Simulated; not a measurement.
Reaction (formal hydrolysis of a C–N bond): `C=C=C(N)F` + H₂O → `C=C=C(O)F` + NH₃

Isolated molecules relaxed with PBE0-D4/def2-TZVP; ΔE leaves out vibrations. CCSD(T)/CBS is the MP2 limit (def2-TZVPP, def2-QZVPP) plus CCSD(T) − MP2 in def2-TZVPP, frozen cores. This one scheme is used for every species. Functionals use def2-TZVPP. B3LYP here is the variant with VWN-RPA as its local correlation; programs differ in this. HSE06 is defined as in plane-wave codes. One conformer a species, not always the lowest.

`C=C=C(N)F`:

Cartesian coordinates in Å:
```
C -1.208 -1.403 -0.327
C -0.494 -0.407 0.111
C 0.191 0.638 0.488
N 1.198 1.298 -0.192
F -0.087 1.252 1.650
H -1.000 -2.431 -0.036
H -2.051 -1.253 -0.999
H 2.024 1.448 0.374
H 1.427 0.858 -1.070
```

H₂O:

Z-matrix (Å, degrees):
```
O
H 1 0.960
H 1 0.960 2 105.1
```

`C=C=C(O)F`:

Cartesian coordinates in Å:
```
C -0.597 -1.171 0.855
C -0.287 -0.122 0.150
C 0.048 0.920 -0.558
O 1.251 1.231 -1.067
F -0.817 1.868 -0.886
H -0.528 -1.172 1.941
H -0.946 -2.091 0.391
H 1.875 0.538 -0.826
```

NH₃:

Cartesian coordinates in Å:
```
N 0.000 -0.035 0.280
H 0.341 -0.858 -0.203
H -0.929 0.154 -0.075
H 0.589 0.739 -0.001
```

```tsv
level	ΔE (kJ/mol)	difference from CCSD(T)/CBS
LDA (SPW92)	15.1	-4.2
PBE-D4	15.0	-4.3
revPBE-D4	16.7	-2.6
BLYP-D4	15.4	-3.9
r2SCAN-D4	13.3	-6.0
PBE0-D4	16.1	-3.2
B3LYP-D4	15.9	-3.4
r2SCANh-D4	14.0	-5.3
r2SCAN0-D4	14.9	-4.4
HSE06-D4	16.0	-3.3
BHLYP-D4	16.0	-3.3
CAM-B3LYP-D4	14.8	-4.5
ωB97X-V	13.7	-5.6
ωB97M-V	14.4	-4.9
B2PLYP	15.3	-4.0
PBE-QIDH	16.8	-2.5
PBE	13.6	-5.7
revPBE	12.7	-6.6
BLYP	12.4	-6.9
r2SCAN	12.9	-6.4
PBE0	14.9	-4.4
B3LYP	13.8	-5.5
r2SCANh	13.6	-5.7
r2SCAN0	14.5	-4.8
HSE06	14.9	-4.4
BHLYP	14.4	-4.9
LC-ωPBE	14.8	-4.5
RPA@PBE/def2-TZVPP	14.2	-5.1
HF/def2-SVP	9.2	-10.1
CCSD/def2-SVP	10.6	-8.7
MP2/def2-TZVPP	19.3	0.0
SCS-MP2/def2-TZVPP	17.0	-2.3
CCSD/def2-TZVPP	15.9	-3.4
CCSD(T)/def2-TZVPP	15.8	-3.5
HF/def2-QZVPP	12.1	-7.2
MP2/def2-QZVPP	21.5	2.2
SCS-MP2/def2-QZVPP	19.1	-0.2
HF/CBS(def2)	12.2	-7.1
MP2/CBS(def2)	22.8	3.5
CCSD/CBS(def2)	19.4	0.1
CCSD(T)/CBS	19.3	0
```

Largest T1 diagnostic among the species: 0.013.

At CCSD(T), def2-SVP lies −9.3 kJ/mol from the extrapolated value and def2-TZVPP −3.5 kJ/mol. Leaving LDA and LC-ωPBE aside and taking each functional with its dispersion term where it has one, the values, not all of them listed here, spread over 5.8 kJ/mol, from B97M-V to PBE-QIDH.

CCSD(T)/CBS has its own doubt, a few kJ/mol and more with outer-core shells, so smaller differences from it don't rank the levels.

Wall-clock times of runs on species here (3 to 9 atoms): revPBE-D4/def2-TZVPP single point (4 runs), 0.2 to 2.3 s each; PBE-D4/def2-TZVPP single point (4 runs), 0.25 to 2.9 s each; LC-wPBE/def2-TZVPP single point (3 runs), 0.75 to 3 s each; r2SCANh-D4/def2-TZVPP single point (4 runs), 0.4 to 6 s each; CCSD(T)/def2-QZVPP single point (2 runs), 1.4 to 10 s each; PBE0-D4/def2-TZVP vibrational analysis (4 runs), 0.8 s to 2.5 min each. They ran on 2 threads of various AMD EPYC and Arm Neoverse processors (where recorded). Some hosts were shared with other jobs. The program was a development build.
